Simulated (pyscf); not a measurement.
PySCF, gas phase, ωB97X-D3(BJ)/def2-SVP geometries.

Question: Estimate the classical barrier height and the reaction energy of H₃C–N(CH₃)–Ti(NH₂)(N(CH₃)–CH₃)–N(CH₃)–CH₃ -> H₃C–N(CH₃)–Ti(=NH)–N(CH₃)–CH₃ + H₃C–NH–CH₃ at ωB97M-D3(BJ)/def2-TZVP. The step runs on the singlet surface, breaks N–Ti, H–N and forms H–N; take the reactant's lowest minimum found as zero.

Answer: ΔE‡ = 164.8 kJ/mol, ΔE = +222.9 kJ/mol. Zero-point energy shifts the barrier by -8.7 kJ/mol. It is an elimination, with an imaginary mode of 1754i cm⁻¹. On the product side the descent ends in an adduct with a N–Ti contact (not fully relaxed), 171.4 kJ/mol under the separated species and 97.7 kJ/mol under the saddle at ωB97X-D3(BJ)/def2-TZVP. At ωB97M-D3(BJ) the saddle lies under the separated products, which points to a path from their complex (located at ωB97X-D3(BJ) alone), and parting the products costs more than the saddle. What is counted as broken (N–Ti) persists as a longer contact in the product adduct; parting that adduct is a step of its own. At the saddle there is also a short H–Ti contact that neither side keeps. H₃C–N(CH₃)–Ti(=NH)–N(CH₃)–CH₃ lies 78.2 kJ/mol over its isomer H₃C–CH₂–N(CH₂–CH₃)–Ti(=NH)–NH₂ (electronic energy, ωB97M-D3(BJ)). H₃C–NH–CH₃ lies 32.8 kJ/mol over its isomer H₃C–CH₂–NH₂ (electronic energy, ωB97M-D3(BJ)). One saddle was located; it need not be the lowest between these sides.
